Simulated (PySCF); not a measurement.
Gas-phase reaction: 2 CH3SiH2 + C4H8 (1-butene) + Cl2 ⇌ 2 (CH3)3SiCl

Computed with PySCF (xtb for GFN2) and rigid-rotor harmonic-oscillator thermochemistry at 1 bar. S°(298 K) at PBE0/def2-TZVP differs from the NASA 1993 table for C4H8 (1-butene) (-15 J/mol/K); whether the harmonic model or the table's entry is off was not settled. † marks an energy on the PBE0/def2-TZVP geometry and frequencies; other levels use their own. CCSD(T) freezes the core. Open shells (unrestricted): CH3SiH2 (multiplicity 2); the rest are closed-shell singlets. GFN2 has no spin-polarisation term. B3LYP is the form with VWN-RPA correlation. CH3SiH2: computed as isolated molecules; such fragments, hydroxides, amides, oligomers or adducts are transient or little studied in the gas. CCSD(T) isn't extrapolated to the basis-set limit. The harmonic model lacks anharmonicity and excited electronic states, which grow with temperature; levels with a mode under 35 cm⁻¹ are left out. Internal rotation in CH3SiH2, C4H8 (1-butene), (CH3)3SiCl is treated as a harmonic vibration of one conformer, which makes the entropy rough.

```csv
level,"ΔE electronic, kJ","ΔH°(298 K), kJ","ΔS°(298 K), J/K","ΔG°(600 K), kJ"
B3LYP/def2-TZVP†,-936,-905,-327,-712
CCSD(T)/def2-SVP†,-944,-913,-327,-720
GFN2-xTB,-701,-664,-302,-484
M06-2X/def2-TZVP†,-999,-968,-327,-775
PBE/def2-SVP,-941,-910,-326,-717
PBE/def2-TZVP†,-944,-913,-327,-720
PBE0/def2-TZVP,-979,-948,-327,-755
r2SCAN/def2-TZVP†,-994,-963,-327,-770
LDA/def2-TZVP†,-1034,-1003,-327,-810
```
ΔH° is lowest at LDA/def2-TZVP† and highest at GFN2-xTB. No reference value is set beside these.
